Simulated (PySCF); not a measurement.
# AlHCl2 (SMILES [H][Al]([Cl])[Cl]): B2PLYP/STO-6G

What is the energy change on altering one bond length of AlHCl2 at B2PLYP/STO-6G? 

Program for the calculation: PySCF 2.14.0.

11 further runs of the same task are left out: 11 set aside as unsound or not needed.

## 1. Starting point

AlHCl2: 4 atoms, total charge 0, spin state singlet. As SMILES, `[H][Al]([Cl])[Cl]`. The shape comes from GFN2-xTB, which is rough for such elements, and wasn't checked as a minimum.

Bond lengths: Al1–Cl2 2.022 Å, Al1–Cl3 2.023 Å, Al1–H4 1.522 Å. Angles: Cl2–Al1–Cl3 124.1°, Cl2–Al1–H4 118.0°, Cl3–Al1–H4 117.9°.

## 2. The energy at B2PLYP/STO-6G

The input, job.py:

```python
# AlCl2H
from pyscf import gto, dft, mp

mol = gto.Mole()
mol.atom = '''
Al  -0.047750  -0.080660  -0.000420
Cl   1.971850  -0.182600   0.014280
Cl  -1.095680   1.649890  -0.015830
H   -0.828410  -1.386630   0.001980
'''
mol.charge = 0
mol.max_memory = 1860
mol.basis = 'sto-6g'
mol.verbose = 3
mol.build()

mf = dft.RKS(mol)
mf.xc = '0.53*HF + 0.47*B88, 0.73*LYP'
mf.grids.level = 5
mf.conv_tol = 1e-10
mf.kernel()
if not mf.converged:
    mf = mf.newton().run(mf.mo_coeff, mf.mo_occ)

pt = mp.MP2(mf, frozen=15).run()
e_final = mf.e_tot + 0.27 * pt.e_corr
print('PT2 part  %.8f' % (0.27 * pt.e_corr))
print(f'total energy: {e_final:.8f} hartree')
```

Run with:

```
$ OMP_NUM_THREADS=1 python job.py
```

What it wrote:

```text
converged SCF energy = -1158.99337427984
E(RMP2) = -1159.03690207896  E_corr = -0.0435277991179388
E(SCS-RMP2) = -1159.04036774629  E_corr = -0.0469934664501607
PT2 part  -0.01175251
total energy: -1159.00512679 hartree
```

Wall time 3.6 s (1 thread of Arm Neoverse V2, shared host); peak memory 0.23 GiB.

## 3. The distorted shape

The input, mol.xyz:

```xyz
4
AlCl2H
Al     0.108376     0.180523    -0.000900
Cl     2.127976     0.078583     0.013800
Cl    -0.939554     1.911073    -0.016310
H     -0.828410    -1.386630     0.001980
```

The input, input.py:

```python
from pyscf import gto, dft, mp

mol = gto.M(
    atom='mol.xyz',
    verbose=3,
    basis='sto-6g',
    charge=0,
    max_memory=1860,
)

mf = dft.RKS(mol, xc='0.53*HF + 0.47*B88, 0.73*LYP')
mf.grids.level = 5
mf.conv_tol = 1e-10
mf.kernel()
if not mf.converged:
    mf = mf.newton().run(mf.mo_coeff, mf.mo_occ)

pt = mp.MP2(mf, frozen=15).run()
e_tot = mf.e_tot + 0.27 * pt.e_corr
print('PT2 part  %.8f' % (0.27 * pt.e_corr))
print('E = %.10f Eh' % e_tot)
```

Run with:

```
$ OMP_NUM_THREADS=1 python input.py
```

What it wrote:

```text
converged SCF energy = -1158.95594039437
E(RMP2) = -1159.00839730955  E_corr = -0.05245691518077
E(SCS-RMP2) = -1159.01321521345  E_corr = -0.0572748190755557
PT2 part  -0.01416337
E = -1158.9701037615 Eh
```

Run time: 3.6 s. Hardware: 1 thread of Arm Neoverse V2, shared host; peak memory 0.23 GiB.

## 4. Outcome

At B2PLYP/STO-6G, 15 core orbitals frozen:

```
                                                          quantity           value
                                         first shape: total energy  -1159.00513 Eh
                             first shape: dipole moment (SCF part)          1.88 D
                    first shape: HOMO energy (SCF part's orbitals)        -8.28 eV
                    first shape: LUMO energy (SCF part's orbitals)         4.31 eV
                  first shape: HOMO–LUMO gap (SCF part's orbitals)        12.59 eV
                                     distorted shape: total energy  -1158.97010 Eh
                         distorted shape: dipole moment (SCF part)          1.62 D
                distorted shape: HOMO energy (SCF part's orbitals)        -7.76 eV
                distorted shape: LUMO energy (SCF part's orbitals)         4.27 eV
              distorted shape: HOMO–LUMO gap (SCF part's orbitals)        12.03 eV
energy change with the Al1–H4 bond stretched from 1.522 to 1.826 Å        0.953 eV
```

**Reading.** With the Al1–H4 bond stretched from 1.522 to 1.826 Å the energy rises by 0.95 eV (22.0 kcal/mol). The first shape isn't relaxed at this level, so the change isn't measured from a minimum. The minimal basis adds a large error of its own. Mulliken charges (distorted shape) run from -0.43 on Cl3 to +1.06 on Al1; they depend strongly on the basis.
